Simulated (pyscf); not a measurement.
# Four-centre exchange: HO–SiH₃ + NH₃ → HO–SiH₃ + NH₃

Gas phase, singlet surface, charge 0. Bonds broken: O1–H3, N7–H8. Bonds formed: O1–H8, H3–N7. Structures and frequencies: ωB97X-D3(BJ)/def2-SVP in PySCF. Correlated levels are frozen-core, on RHF or UHF. ΔMP2 is the change of the MP2 total energy from the triple- to the quadruple-zeta basis.

Transition state (Å):

```xyz
10

O     -1.2495     0.0569    -0.2713
Si    -2.8397    -0.0447     0.0004
H      0.3069     0.1083     0.1940
H     -3.6387    -0.3387    -1.2445
H     -3.2094    -1.1317     0.9785
H     -3.4499     1.2150     0.5678
N      0.9914     0.4603    -0.5669
H      0.0583     0.5312    -1.1109
H      1.4405     1.3521    -0.3634
H      1.6433    -0.2399    -0.9180
```

One imaginary mode, 970i cm⁻¹; descent along it reached the two sides named, in the forms told below.

| bond | change | reactant side (Å) | saddle | product side |
|---|---|---|---|---|
| O1–H3 | breaks | 0.986 | 1.625 | 3.3 |
| N7–H8 | breaks | 1.021 | 1.082 | 1.824 |
| O1–H8 | forms | 3.3 | 1.625 | 0.986 |
| H3–N7 | forms | 1.824 | 1.082 | 1.021 |

Electronic energies relative to the separated reactants (eV):

```
level                             barrier  reaction energy  reverse barrier
--------------------------------  -------  ---------------  ---------------
ωB97X-D3(BJ)/def2-TZVP               1.20             0.00             1.20
PBE/def2-TZVP                        0.97             0.00             0.97
r²SCAN/def2-TZVP                     1.05             0.00             1.05
B3LYP-D3(BJ)/def2-TZVP               1.11             0.00             1.11
PBE0-D3(BJ)/def2-TZVP                1.07             0.00             1.07
M06-2X/def2-TZVP                     1.23             0.00             1.23
ωB97M-D3(BJ)/def2-TZVP               1.17             0.00             1.17
HF/def2-TZVP                         1.72             0.00             1.72
MP2/def2-QZVPP                       1.16             0.00             1.16
CCSD/def2-TZVPP                      1.36             0.00             1.36
CCSD(T)/def2-TZVPP                   1.27             0.00             1.27
CCSD(T)/def2-TZVPP + ΔMP2(QZVPP)     1.25             0.00             1.25
```

With CCSD(T)/def2-TZVPP + ΔMP2(QZVPP) energies and thermal terms (ideal gas, 1 atm, RRHO with modes under 100 cm⁻¹ raised to 100, one conformer, R ln 2 for chiral ones without a mode under 150 cm⁻¹), in eV:

```csv
T (K),ΔH‡,ΔG‡,ΔH,ΔG
298,1.25,1.65,0.00,0.00
600,1.24,2.07,0.00,0.00
900,1.25,2.48,0.00,0.00
1200,1.28,2.89,0.00,0.00
```

On the reactant side the descent ends in a bound adduct, 0.42 eV under the separated species and 1.62 eV under the saddle at ωB97X-D3(BJ)/def2-TZVP. On the product side the descent ends in a bound adduct, 0.42 eV under the separated species and 1.62 eV under the saddle at ωB97X-D3(BJ)/def2-TZVP. This is the saddle that the search found; another between the same sides may lie lower. The CCSD(T) − MP2 part came from the unnamed code, without density fitting, on the same reference.
